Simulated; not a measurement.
Job for the program: U-CCSD(T)/cc-pVDZ on CH2O2 (SMILES O=CO), a point of a bond scan (R = 2.624 Å).

Input:
```yaml
crystal:
  periodic: [false, false, false]
  atoms:
    - {symbol: O, position_ang: [-0.61348862, 0.97602168, 0.15784499]}
    - {symbol: C, position_ang: [-0.37364633, -0.18996972, 0.03505430]}
    - {symbol: O, position_ang: [0.84795257, -0.71189604, -0.16855699]}
    - {symbol: H, position_ang: [-1.11669459, -0.99665294, 0.07136674]}
    - {symbol: H, position_ang: [2.56220522, 1.27358193, -0.24264367]}
basis:
  gaussian:
    orbitals: cc-pVDZ
correlation: {method: ccsd_t, electrons: outside_noble_gas}
scf: {omitted_lower_state_checks: [cluster_reference]}
magnetization: {spin_polarized: true, initial_magnetization: 0}
```

The head of its log:

```
WARN dft: RAYON_NUM_THREADS=1 ignored (pool sized by the plan → 1); use --threads N
Functional definition: HF
these checks for a lower state are left out or cut short: cluster_reference
integrals: 0.03 GiB planned
474 factors; integrals over basis functions are off by at most 1.1e-3 eV
mean field: 0.10 GiB planned
mean field evaluation 1: about -5123.0424 eV, gradient 3.2e1 eV
mean field evaluation 2: about -5123.1361 eV, gradient 3.2e1 eV
mean field evaluation 4: about -5127.5551 eV, gradient 1.3e1 eV
mean field evaluation 8: about -5128.6700 eV, gradient 2.5e-1 eV
mean field evaluation 16: about -5129.4789 eV, gradient 5.1e0 eV
mean field evaluation 32: about -5130.6354 eV, gradient 6.6e0 eV
mean field evaluation 64: about -5131.9113 eV, gradient 1.2e-4 eV
mean field evaluation 96: about -5128.3369 eV, gradient 2.8e-1 eV
mean field evaluation 128: about -5132.6020 eV, gradient 9.4e0 eV
mean field evaluation 160: about -5125.1720 eV, gradient 9.2e0 eV
mean field evaluation 192: about -5129.3639 eV, gradient 2.1e1 eV
mean field evaluation 224: about -5116.3852 eV, gradient 5.0e1 eV
mean field -5133.28659950 eV, -188.6448030651 hartree, gradient 3.9e-6 eV, S^2 0.996958; 17 other end points of the search recorded, 0 dependent functions left out
3 core orbitals not correlated
reference -5133.28659950 eV, -188.6448030651 hartree; 9, 9 occupied and 40, 40 virtual orbitals, 474 factors
```

Give the final energy of this run.

-189.1277 hartree (reference determinant -188.6448, T1 diagnostic 0.021). Its determinant has ⟨S²⟩ = 1.00, a mixture of spin states.
